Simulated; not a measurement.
Cost and result for the atomization energy of C4H6F2 (`C/C=C(\F)CF`) (12 atoms, 11 bonds).

```xyz
12

C     0.486   -1.716   -0.817
C     0.175   -0.645    0.170
C    -0.162    0.594   -0.130
F    -0.260    1.019   -1.406
C    -0.485    1.713    0.800
F    -0.393    1.307    2.107
H     0.398   -1.356   -1.842
H     1.501   -2.095   -0.672
H    -0.191   -2.566   -0.693
H     0.223   -0.875    1.228
H     0.210    2.545    0.640
H    -1.503    2.074    0.614
```

Total charge 0; spin multiplicity 1. The structure was optimised at the PBE0-D4/def2-TZVP level. It is one conformer, not always the lowest. Program: an electronic-structure code. All runs use 4 threads of a server CPU on a shared host. Times are those of one run each, without the atoms' runs, and a repeat can differ threefold. Electronic energies, without spin–orbit coupling; frozen cores. CCSD(T)/CBS adds CCSD(T) − MP2 in def2-TZVPP to the MP2 limit, and its time is that of the two runs behind it. T1 = 0.011. B3LYP takes the VWN-RPA correlation (the form of Gaussian; ORCA's B3LYP/G).

CCSD(T)/CBS is a level of theory with its own doubt, some kJ/mol a heavy atom from the limit and from the frozen cores, so smaller differences don't rank the functionals.

```tsv
level	functions	wall time	atomization (kJ/mol)	difference from CCSD(T)/CBS	per bond
LDA (SPW92)/def2-TZVPP	270	2 s	5708.7	804.2	73.1
BLYP-D4/def2-TZVPP	270	3.4 s	4920.8	16.3	1.5
PBE0-D4/def2-TZVPP	270	4.9 s	4955.0	50.5	4.6
BHLYP-D4/def2-TZVPP	270	5.5 s	4745.5	-159.0	-14.5
CAM-B3LYP-D4/def2-TZVPP	270	6 s	4943.4	38.9	3.5
B3LYP-D4/def2-TZVPP (with forces)	270	8 s	4912.5	8.0	0.7
PBE-QIDH/def2-TZVPP	270	11 s	4900.1	-4.4	-0.4
B97M-V/def2-TZVPP	270	16 s	4920.0	15.5	1.4
CCSD(T)/def2-SVP	114	17 s	4709.9	-194.6	-17.7
ωB97M-V/def2-TZVPP (with forces)	270	20 s	4926.1	21.6	2.0
MP2/def2-QZVPP	522	45 s	4963.1	58.6	5.3
CCSD(T)/def2-TZVPP	270	8.4 min	4789.1	-115.4	-10.5
CCSD(T)/CBS(def2)	–	9.2 min	4904.5	0.0	0.0
```

In def2-TZVPP, CCSD(T) changes the Hartree–Fock value by +1192.7 kJ/mol (the triples alone add +76.7 kJ/mol) and MP2 changes it by +1298.8 kJ/mol; breaking electron pairs costs correlation energy, which Hartree–Fock lacks. From BLYP to BHLYP (50 % exact exchange), in def2-TZVPP and without D4, the atomization energy moves by −152.5 kJ/mol: exact exchange takes away binding that semilocal exchange gives to molecules. At CCSD(T), def2-SVP lies −194.6 kJ/mol from the extrapolated value and def2-TZVPP −115.4 kJ/mol: correlation converges slowly with the basis, and small sets miss more of it in the bonded molecule than in its fragments.
